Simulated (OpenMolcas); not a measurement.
**doublet SiS+, step by step**

Aim: the energy (UHF/STO-3G), then the energy (CASSCF(3,3)/STO-3G), then a single-point energy (CASPT2(3,3)/STO-3G), then the energy (SC-NEVPT2(3,3)/STO-3G), then the energy (MRCI(3,3)/STO-3G) of doublet SiS+. 

The results are computed with OpenMolcas 26.06.

2 further runs of the same task are left out: 2 set aside as unsound or not needed.

### Step 1. The structure to begin with

SiS+ has 2 atoms, charge +1, and is taken as a doublet. SMILES of the parent species: `[Si-]#[S+]`. The bond length is the one measured for the parent species. That shape belongs to the parent species and isn't relaxed for this state.

Bond lengths: Si1–S2 1.929 Å.

### Step 2. The energy at UHF/STO-3G (run 1)

Input file input.xyz:

```xyz
2

Si     0.000000     0.000000     0.000000
S      0.000000     0.000000     1.929321
```

Input file step1.input:

```
* SSi Hartree-Fock
&GATEWAY
BASLIB
$CurrDir
COORD
input.xyz
BASIS
STO-3G
GROUP
NoSym
&SEWARD
&SCF
UHF
CHARGE
1
SPIN
2
SCRAMBLE
0.25
PRORBITALS
1 1
```

The basis set STO-3G is read from a file made from the Basis Set Exchange's data (not shown).

Run with:

```
$ export MOLCAS_MEM=1860
$ pymolcas step1.input > step1.log
```

Output:

```text
--- Start Module: gateway ---
[...]
--- Stop Module: gateway /rc=_RC_ALL_IS_WELL_ ---
--- Start Module: seward ---
[...]
      Basis functions           18
--- Stop Module: seward /rc=_RC_ALL_IS_WELL_ ---
--- Start Module: scf ---
[...]
       Convergence after  26 Iterations
[...]
::    Total SCF energy                               -678.5448112709
[...]
      Total spin, S                                     0.5291631155
[...]
      Total electronic charge=   29.000000
      Total            charge=    1.000000
[...]
      Dipole Moment (debye):
      Origin of the operator (angstrom)=    0.0000    0.0000    1.0289
                   X= -1.7326E-01               Y= -1.6466E-01               Z= -2.5138E+00           Total=  2.5251E+00
      Center of Charge (angstrom)
[...]
--- Stop Module: scf /rc=_RC_ALL_IS_WELL_ ---
[...]
```

Run time: 2 s. Hardware: 1 thread of Arm Neoverse V1, shared host; peak memory 0.37 GiB.

### Step 3. A single-point energy at CASSCF(3,3)/STO-3G (run 2)

input.xyz is that of step 2.

Input file step2.input:

```
* SSi CASSCF

&gateway
 baslib=$CurrDir
 coord=input.xyz
 basis=STO-3G
 group=NoSym

&seward

&rasscf
 fileorb=$CurrDir/step1.UnaOrb
 spin=2
 nactel=3 0 0
 inactive=13
 ras2=3
 orblisting=Nothing
```

The basis set STO-3G is read from a file made from the Basis Set Exchange's data (not shown).

Run with:

```
$ export MOLCAS_MEM=1860
$ pymolcas step2.input > step2.log
```

Output:

```text
--- Start Module: gateway ---
[...]
--- Stop Module: gateway /rc=_RC_ALL_IS_WELL_ ---
--- Start Module: seward ---
[...]
      Basis functions           18
--- Stop Module: seward /rc=_RC_ALL_IS_WELL_ ---
--- Start Module: rasscf ---
[...]
      Number of active orbitals                  3
[...]
      Spin quantum number                      0.5
[...]
      Active orbitals                            3
[...]
      Number of CSFs                             8
[...]
      Number of root(s) required                 1
[...]
      Convergence after 17 iterations
[...]
      printout of CI-coefficients larger than  0.05 for root  1
      energy=    -678.557598
      conf/sym  111     Coeff  Weight
             1  2u0  -0.98813 0.97640
             5  02u   0.05903 0.00348
             8  0u2  -0.14159 0.02005
      Natural orbitals and occupation numbers for root  1
      sym 1:   1.952935   1.003413   0.043652
      ************************************************************************************************************************
      *                                                    Final results                                                     *
[...]
::    RASSCF root number  1 Total energy:   -678.55759803
[...]
      Total electronic charge=   29.000000
      Total            charge=    1.000000
[...]
      Dipole Moment (debye):
      Origin of the operator (angstrom)=    0.0000    0.0000    1.0289
                   X= -6.7512E-06               Y= -6.4164E-06               Z= -2.6538E+00           Total=  2.6538E+00
      Center of Charge (angstrom)
[...]
--- Stop Module: rasscf /rc=_RC_ALL_IS_WELL_ ---
[...]
```

It took 1.9 s on 1 thread of Arm Neoverse V1, shared host; peak memory 0.37 GiB.

### Step 4. The energy at CASPT2(3,3)/STO-3G (run 3)

input.xyz is that of step 3.

Input file step3.input:

```
* SSi CASPT2

&GATEWAY
 BasLib
 $CurrDir
 Coord
 input.xyz
 Basis
 STO-3G
 Group
 NoSym

&SEWARD

&RASSCF
 FileOrb
 $CurrDir/step2.RasOrb
 Spin
 2
 Nactel
 3 0 0
 Inactive
 13
 Ras2
 3
 OrbListing
 Nothing

&CASPT2
 Imaginary
 0.1
 Frozen
 10
```

The basis set STO-3G is read from a file made from the Basis Set Exchange's data (not shown).

Run with:

```
$ export MOLCAS_MEM=1860
$ pymolcas step3.input > step3.log
```

Output:

```text
--- Start Module: gateway ---
[...]
--- Stop Module: gateway /rc=_RC_ALL_IS_WELL_ ---
[...]
      Basis functions           18
[...]
--- Start Module: rasscf ---
[...]
      Number of active orbitals                  3
[...]
      Spin quantum number                      0.5
[...]
      Active orbitals                            3
[...]
      Number of CSFs                             8
[...]
      Number of root(s) required                 1
[...]
      Convergence after  4 iterations
[...]
      printout of CI-coefficients larger than  0.05 for root  1
      energy=    -678.557598
      conf/sym  111     Coeff  Weight
             1  2u0  -0.98813 0.97640
             5  02u   0.05903 0.00348
             8  0u2  -0.14159 0.02005
      Natural orbitals and occupation numbers for root  1
      sym 1:   1.952934   1.003413   0.043653
      ************************************************************************************************************************
      *                                                    Final results                                                     *
[...]
::    RASSCF root number  1 Total energy:   -678.55759803
[...]
      Total electronic charge=   29.000000
      Total            charge=    1.000000
[...]
      Dipole Moment (debye):
      Origin of the operator (angstrom)=    0.0000    0.0000    1.0289
                   X=  5.6510E-06               Y=  5.3809E-06               Z= -2.6538E+00           Total=  2.6538E+00
      Center of Charge (angstrom)
[...]
--- Stop Module: rasscf /rc=_RC_ALL_IS_WELL_ ---
--- Start Module: caspt2 ---
[...]
 ###    WARNING: User changed nr of frozen orbitals.                         ###
 ###############################################################################
[...]
      E2 (Variational):          -0.0443759851
      Total energy:            -678.6019740180
[...]
      Reference weight:           0.96643
[...]
::    CASPT2 Root  1     Total energy:   -678.60197402
[...]
--- Stop Module: caspt2 /rc=_RC_ALL_IS_WELL_ ---
[...]
```

It took 1.8 s on 1 thread of Arm Neoverse V1, shared host; peak memory 0.37 GiB.

### Step 5. A single-point energy at SC-NEVPT2(3,3)/STO-3G (run 4)

input.xyz is that of step 4.

Input file step4.input:

```
* SSi NEVPT2

&GATEWAY
 BasLib
 $CurrDir
 Coord
 input.xyz
 Basis
 STO-3G
 Group
 NoSym

&SEWARD

&RASSCF
 FileOrb
 $CurrDir/step2.RasOrb
 Spin
 2
 Nactel
 3 0 0
 Inactive
 13
 Ras2
 3
 OrbListing
 Nothing

&CASPT2
 SC-NEVPT2
 Frozen
 10
```

The basis set STO-3G is read from a file made from the Basis Set Exchange's data (not shown).

Run with:

```
$ export MOLCAS_MEM=1860
$ pymolcas step4.input > step4.log
```

Output:

```text
--- Start Module: gateway ---
[...]
--- Stop Module: gateway /rc=_RC_ALL_IS_WELL_ ---
[...]
      Basis functions           18
[...]
--- Start Module: rasscf ---
[...]
      Number of active orbitals                  3
[...]
      Spin quantum number                      0.5
[...]
      Active orbitals                            3
[...]
      Number of CSFs                             8
[...]
      Number of root(s) required                 1
[...]
      Convergence after  4 iterations
[...]
      printout of CI-coefficients larger than  0.05 for root  1
      energy=    -678.557598
      conf/sym  111     Coeff  Weight
             1  2u0  -0.98813 0.97640
             5  02u   0.05903 0.00348
             8  0u2  -0.14159 0.02005
      Natural orbitals and occupation numbers for root  1
      sym 1:   1.952934   1.003413   0.043653
      ************************************************************************************************************************
      *                                                    Final results                                                     *
[...]
::    RASSCF root number  1 Total energy:   -678.55759803
[...]
      Total electronic charge=   29.000000
      Total            charge=    1.000000
[...]
      Dipole Moment (debye):
      Origin of the operator (angstrom)=    0.0000    0.0000    1.0289
                   X=  5.6510E-06               Y=  5.3809E-06               Z= -2.6538E+00           Total=  2.6538E+00
      Center of Charge (angstrom)
[...]
--- Stop Module: rasscf /rc=_RC_ALL_IS_WELL_ ---
--- Start Module: caspt2 ---
[...]
 ###    WARNING: User changed nr of frozen orbitals.                         ###
 ###############################################################################
[...]
      E2 (Variational):          -0.0425906463
[...]
      E2 (Variational):          -0.0425050652
      Total energy:            -678.6001030980
[...]
      Reference weight:           0.96793
[...]
::    SC-NEVPT2 Root  1     Total energy:   -678.60010310
[...]
--- Stop Module: caspt2 /rc=_RC_ALL_IS_WELL_ ---
[...]
```

Run time: 1.8 s. Hardware: 1 thread of Arm Neoverse V1, shared host; peak memory 0.37 GiB.

### Step 6. A single-point energy at MRCI(3,3)/STO-3G (run 5)

input.xyz is that of step 5.

Input file step5.inp:

```
>>> EXPORT MOLCAS_PRINT=2

&GATEWAY
  BasLib = $CurrDir
  Coord = input.xyz
  Basis = STO-3G
  Group = NoSym

&SEWARD

&RASSCF
  FileOrb = $CurrDir/step2.RasOrb
  Spin = 2
  Nactel = 3 0 0
  Inactive = 13
  Ras2 = 3
  OrbListing = Nothing

&MOTRA
  LumOrb
  Frozen = 10

&GUGA
  Electrons = 9
  Spin = 2
  Inactive = 3
  Active = 3
  CIAll = 1

&MRCI
  SDCI
```

The basis set STO-3G is read from a file made from the Basis Set Exchange's data (not shown).

Run with:

```
$ export MOLCAS_MEM=1860
$ pymolcas step5.inp > step5.log
```

Output:

```text
--- Start Module: gateway ---
[...]
--- Stop Module: gateway /rc=_RC_ALL_IS_WELL_ ---
[...]
      Basis functions           18
[...]
      Number of active orbitals                  3
[...]
      Spin quantum number                      0.5
[...]
      Active orbitals                            3
[...]
      Number of CSFs                             8
[...]
      Number of root(s) required                 1
[...]
      Convergence after  4 iterations
[...]
      printout of CI-coefficients larger than  0.05 for root  1
      energy=    -678.557598
      conf/sym  111     Coeff  Weight
             1  2u0  -0.98813 0.97640
             5  02u   0.05903 0.00348
             8  0u2  -0.14159 0.02005
      Natural orbitals and occupation numbers for root  1
      sym 1:   1.952934   1.003413   0.043653
      ************************************************************************************************************************
      *                                                    Final results                                                     *
[...]
::    RASSCF root number  1 Total energy:   -678.55759803
[...]
      Dipole Moment (debye):
      Origin of the operator (angstrom)=    0.0000    0.0000    1.0289
                   X=  5.6510E-06               Y=  5.3809E-06               Z= -2.6538E+00           Total=  2.6538E+00
      Center of Charge (angstrom)
[...]
      *** WARNING: Default frozen orbitals is overwritten by user input.
      *** Default values:   7
[...]
--- Start Module: guga ---
[...]
--- Stop Module: guga /rc=_RC_ALL_IS_WELL_ ---
--- Start Module: mrci ---
[...]
       (But an ACPF correction will be computed)
       USE THE DEFAULT ACPF G-VALUE GFAC=  0.22222222222222221
[...]
                      CI ENERGY:  -678.61359816
[...]
                ACPF CORRECTION:    -0.00318782
[...]
      Total electronic charge=   29.000000
      Total            charge=    1.000000
[...]
     ACPF CORRECTION:     -0.00318782
[...]
  CI State   1     Total energy:   -678.61359816     QDav:     -0.00416639     QACPF:     -0.00318782
[...]
--- Stop Module: mrci /rc=_RC_ALL_IS_WELL_ ---
[...]
```

Wall time 1.9 s (1 thread of Arm Neoverse V1, shared host); peak memory 0.37 GiB.

### Step 7. Results

| quantity | value |
| --- | --- |
| run 1, UHF/STO-3G: total energy | -678.54481 Eh |
| run 1, UHF/STO-3G: HOMO energy (highest over α and β) | -15.14 eV |
| run 1, UHF/STO-3G: LUMO energy (lowest over α and β) | -5.21 eV |
| run 1, UHF/STO-3G: ⟨S²⟩ | 0.809 |
| run 2, CASSCF(3,3)/STO-3G: total energy | -678.55760 Eh |
| run 3, CASPT2(3,3)/STO-3G: total energy | -678.60197 Eh |
| run 4, SC-NEVPT2(3,3)/STO-3G: total energy | -678.60010 Eh |
| run 5, MRCI(3,3)/STO-3G: total energy | -678.61360 Eh |
